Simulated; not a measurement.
# BH4N: molecular dynamics, part 2 of 2

Purpose: to follow the molecule's vibrations and see whether its bonds hold. The start is relaxed first. Runs: 150 steps of 0.25 fs at constant energy, with velocities drawn for 2000 K; 150 steps of 0.5 fs under a Nosé-Hoover thermostat at 400 K. SMILES of the start: BN.

RKS PBE-D4/cc-pVDZ. Earlier steps stand in the parts before.

### 7 Run 2

150 steps of 0.5 fs under a Nosé-Hoover thermostat at 400 K, starting from the last frame of an earlier run, with new velocities.

Input file input.yaml:

```yaml
crystal:
  periodic: [false, false, false]
  atoms:
    - { symbol: B, position_ang: [0.013295, -0.066655, 0.032176] }
    - { symbol: "N", position_ang: [-0.013421, 0.014816, 1.470922] }
    - { symbol: H, position_ang: [-0.755971, 0.091124, 2.145646] }
    - { symbol: H, position_ang: [0.846053, -0.019118, 2.038082] }
    - { symbol: H, position_ang: [0.934405, 0.392415, -0.468373] }
    - { symbol: H, position_ang: [-1.002503, -0.209695, -0.636501] }
basis:
  gaussian: { orbitals: cc-pVDZ }
hamiltonian:
  xc: pbe
  dispersion: d4
md:
  timestep: 0.5
  n_steps: 150
  ensemble: nvt_nose_hoover
  temperature: 400.0
  initial_velocities: maxwell_boltzmann
  seed: 258410
```

Command:

```
> dft run input.yaml --threads 1 --pin off --max-ram 2048MiB --backend cpu --events-out ev --progress --plain --runs-dir out
```

Output, shortened:

```text
Warning: RAYON_NUM_THREADS=1 ignored (pool sized by the plan → 1); use --threads N
[...]
Functional definition: PBE
[...]
584 factors; their error is unknown
[...]
mean field -2228.60364483 eV, -81.8996733457 hartree, gradient 5.1e-5 eV, S^2 0.000000; 0 other end points of the search recorded, 0 dependent functions left out
[...]
reference -2228.60367484 eV, -81.8996744485 hartree; 8, 8 occupied and 40, 40 virtual orbitals, 584 factors
md step     0: t =     0.00 fs  T =   400.0 K  F+E_penalty+E_count = -2228.64948003 eV  E_kin = 0.206816 eV  conserved = -2228.44266403 eV  (22 SCF iters)
[...]
md step    19: t =     9.50 fs  T =   735.2 K  F+E_penalty+E_count = -2228.82470191 eV  E_kin = 0.380135 eV  conserved = -2228.44278867 eV  (27 SCF iters, 3 dispersion substeps)
[...]
md step    38: t =    19.00 fs  T =   342.3 K  F+E_penalty+E_count = -2228.62811764 eV  E_kin = 0.176977 eV  conserved = -2228.44289957 eV  (27 SCF iters, 3 dispersion substeps)
[...]
md step    57: t =    28.50 fs  T =   983.7 K  F+E_penalty+E_count = -2228.96828319 eV  E_kin = 0.508634 eV  conserved = -2228.44363645 eV  (27 SCF iters, 3 dispersion substeps)
[...]
md step    74: t =    37.00 fs  T =   458.1 K  F+E_penalty+E_count = -2228.70907500 eV  E_kin = 0.236846 eV  conserved = -2228.44296524 eV  (27 SCF iters, 3 dispersion substeps)
md step    75: t =    37.50 fs  T =   453.2 K  F+E_penalty+E_count = -2228.70732874 eV  E_kin = 0.234309 eV  conserved = -2228.44318499 eV  (27 SCF iters, 3 dispersion substeps)
```

### 8 More of the same log: dynamics from the last frame of an earlier run

The log, continued, shortened:

```text
md step    76: t =    38.00 fs  T =   444.6 K  F+E_penalty+E_count = -2228.70361118 eV  E_kin = 0.229899 eV  conserved = -2228.44331122 eV  (27 SCF iters, 3 dispersion substeps)
[...]
md step    94: t =    47.00 fs  T =   668.2 K  F+E_penalty+E_count = -2228.83140106 eV  E_kin = 0.345503 eV  conserved = -2228.44315742 eV  (27 SCF iters, 3 dispersion substeps)
[...]
md step   112: t =    56.00 fs  T =   545.0 K  F+E_penalty+E_count = -2228.78748587 eV  E_kin = 0.281809 eV  conserved = -2228.44279150 eV  (27 SCF iters, 3 dispersion substeps)
[...]
md step   130: t =    65.00 fs  T =   670.1 K  F+E_penalty+E_count = -2228.86980002 eV  E_kin = 0.346493 eV  conserved = -2228.44347940 eV  (28 SCF iters, 3 dispersion substeps)
[...]
md step   149: t =    74.50 fs  T =   535.7 K  F+E_penalty+E_count = -2228.82209400 eV  E_kin = 0.276972 eV  conserved = -2228.44310424 eV  (27 SCF iters, 3 dispersion substeps)
[...]
md step   150: t =    75.00 fs  T =   555.3 K  F+E_penalty+E_count = -2228.83352419 eV  E_kin = 0.287110 eV  conserved = -2228.44318129 eV  (23 SCF iters, 3 dispersion substeps)
Total energy: -2228.83355376 eV, -81.9081223430 hartree
Atom 0 at     0.010422    -0.066828     0.035113 Å, force    -1.040964     1.123919     1.386978 eV/Å
Atom 1 at    -0.005441     0.037432     1.466367 Å, force     0.203030    -0.629634    -1.506028 eV/Å
Atom 2 at    -0.848245    -0.152977     1.995964 Å, force    -0.174504    -0.177541     0.352869 eV/Å
Atom 3 at     0.863195    -0.015413     2.001753 Å, force    -0.106881     0.293682     0.147526 eV/Å
Atom 4 at     1.088433     0.329730    -0.409177 Å, force    -0.358724    -0.651021    -0.513017 eV/Å
Atom 5 at    -1.161473    -0.219024    -0.477886 Å, force     1.478043     0.040595     0.131671 eV/Å
Dipole moment:     0.021875    -0.080761     0.442318 e Å
```

It took 63 s on 1 thread of Intel Xeon 6975P-C (Granite Rapids), shared host; peak memory 0.11 GiB.

### 9 The trajectory

One step in 8; energies are changes from step 0:

```tsv
time (fs)	T (K)	potential energy change (meV/atom)	conserved energy change (meV/atom)
0.0	400	0.0	0.00
4.0	718	-27.5	-0.09
8.0	681	-24.3	0.06
12.0	838	-38.4	-0.13
16.0	588	-17.4	-0.10
20.0	306	6.6	-0.03
24.0	581	-17.4	-0.07
28.0	968	-51.6	-0.13
32.0	759	-34.7	-0.06
36.0	480	-11.6	0.00
40.0	376	-3.3	0.01
44.0	611	-24.5	-0.11
48.0	664	-30.3	-0.06
52.0	784	-42.2	-0.16
56.0	545	-23.0	-0.02
60.0	424	-13.8	-0.03
64.0	579	-28.4	-0.07
68.0	585	-30.7	-0.07
72.0	477	-22.8	-0.09
75.0	555	-30.7	-0.09
```

time (fs), T (K) and a bar:
```
      0.0        400 ####
      3.5        680 #################
      6.5        767 #####################
     10.0        779 ######################
     13.0        786 ######################
     16.5        535 ##########
     19.5        324 
     23.0        430 #####
     26.0        822 ########################
     29.5        957 ##############################
     32.5        727 ###################
     36.0        480 #######
     39.0        409 ####
     42.5        503 #########
     45.5        656 ################
     49.0        666 ################
     52.0        784 ######################
     55.5        556 ###########
     58.5        498 ########
     62.0        426 #####
     65.0        670 ################
     68.5        537 ##########
     71.5        471 #######
     75.0        555 ###########
```

### 10 Frames from the trajectory

Positions (Å) and forces (eV/Å):

```xyz
6
time_fs=9.5 T=735 dE=-0.1752
B     0.003   -0.037    0.094    0.272    0.368   -3.326
N     0.003    0.028    1.446    0.387   -0.178    0.525
H    -0.902   -0.201    1.808   -0.413   -0.170    1.400
H     0.858   -0.004    2.000   -0.341    0.139    0.405
H     1.075    0.186   -0.567   -0.964   -0.362    0.561
H    -1.121   -0.234   -0.485    1.059    0.202    0.436
6
time_fs=19.0 T=342 dE=0.0214
B     0.009    0.019    0.040    1.057   -1.602    0.889
N    -0.008    0.018    1.459    0.722    0.186   -0.113
H    -0.745   -0.431    1.978   -1.197    0.221    0.028
H     0.736    0.148    2.148    0.655    0.009   -0.542
H     1.088   -0.215   -0.596   -0.889    1.092    0.424
H    -1.089   -0.214   -0.373   -0.349    0.094   -0.685
6
time_fs=28.0 T=968 dE=-0.3097
B     0.011   -0.020    0.041   -0.727    0.015    1.859
N    -0.012    0.000    1.481    1.300    0.243   -2.442
H    -0.818   -0.230    2.029   -0.587    0.082    0.536
H     0.857    0.227    1.978   -0.345   -0.322    0.232
H     0.998    0.064   -0.600    0.958    0.259   -0.105
H    -1.014   -0.102   -0.566   -0.598   -0.278   -0.080
6
time_fs=37.5 T=453 dE=-0.0578
B    -0.009   -0.056    0.088   -0.516    1.325   -2.714
N     0.000   -0.018    1.440    0.347   -0.015    1.697
H    -0.797    0.159    2.021   -0.850   -0.500    0.584
H     0.876    0.151    1.935   -0.027    0.176    0.040
H     1.005    0.427   -0.374    0.434   -0.773   -0.534
H    -1.018   -0.142   -0.672    0.612   -0.213    0.928
6
time_fs=47.0 T=668 dE=-0.1819
B    -0.008    0.001    0.031    0.800   -0.575    1.275
N    -0.005   -0.029    1.471    0.576    0.520   -1.529
H    -0.821    0.104    2.050   -0.577   -0.352    0.247
H     0.856    0.184    1.980   -0.036    0.121    0.010
H     1.179    0.227   -0.437   -1.537   -0.358    0.044
H    -1.079   -0.377   -0.499    0.774    0.644   -0.046
6
time_fs=56.0 T=545 dE=-0.1380
B     0.019    0.017    0.065    0.091   -1.143    0.484
N    -0.011   -0.008    1.464    1.317    0.694   -0.725
H    -0.842   -0.250    1.973   -0.582    0.141    0.440
H     0.795    0.278    2.032   -0.210   -0.342    0.086
H     0.935   -0.086   -0.696    0.965    0.769    0.239
H    -0.966   -0.265   -0.479   -1.582   -0.119   -0.524
6
time_fs=65.5 T=701 dE=-0.2380
B     0.013   -0.051    0.063   -0.568    0.772   -0.289
N     0.003    0.033    1.454    0.106   -0.392    0.166
H    -0.809   -0.379    1.885   -0.790    0.201    0.568
H     0.729    0.190    2.155    0.386   -0.154   -0.432
H     0.998    0.099   -0.603    0.386    0.095   -0.108
H    -1.115   -0.068   -0.455    0.481   -0.522    0.095
6
time_fs=75.0 T=555 dE=-0.1840
B     0.010   -0.067    0.035   -1.041    1.124    1.387
N    -0.005    0.037    1.466    0.203   -0.630   -1.506
H    -0.848   -0.153    1.996   -0.174   -0.177    0.353
H     0.863   -0.015    2.002   -0.107    0.294    0.147
H     1.088    0.330   -0.409   -0.359   -0.651   -0.513
H    -1.161   -0.219   -0.478    1.478    0.041    0.132
```

Reading of run 2. Against a set 400 K the second half averages 560 K with a spread of 113 K; the potential energy of that half lies 24 meV/atom under the start, so the atoms have moved to lower-lying arrangements, and the energy set free heats the cell. The conserved energy strays from its start by at most 0.19 meV/atom, 0.4 % of the mean kinetic energy, so a step of 0.5 fs is short enough over this time. The bonding pattern survives the run.

### 11 What came out

This closing draws on all 2 parts.

```
                                     quantity                                    value
                      relaxation of the start                  4 moves, 0.585 eV lower
                                run 1: length                     150 steps of 0.25 fs
      run 1: temperature, first and last step                          2000 and 1109 K
              run 1: temperature, second half          mean 1072 K, from 651 to 1381 K
         run 1: potential energy, second half  +80 meV/atom from this run's first step
    run 1: largest change of the total energy                            0.10 meV/atom
                run 1: bonds formed or broken                                        0
                                run 2: length                      150 steps of 0.5 fs
      run 2: temperature, first and last step                            400 and 555 K
              run 2: temperature, second half            mean 560 K, from 376 to 784 K
         run 2: potential energy, second half  -24 meV/atom from this run's first step
run 2: largest change of the conserved energy                            0.19 meV/atom
                run 2: bonds formed or broken                                        0
```

In words: Mean temperatures of the second halves: 1072 K, 560 K. No bond formed or broke in any run. Averages from a run of 75 fs with 6 atoms are rough. The nuclei move classically, without zero-point motion, which matters most for hydrogen.
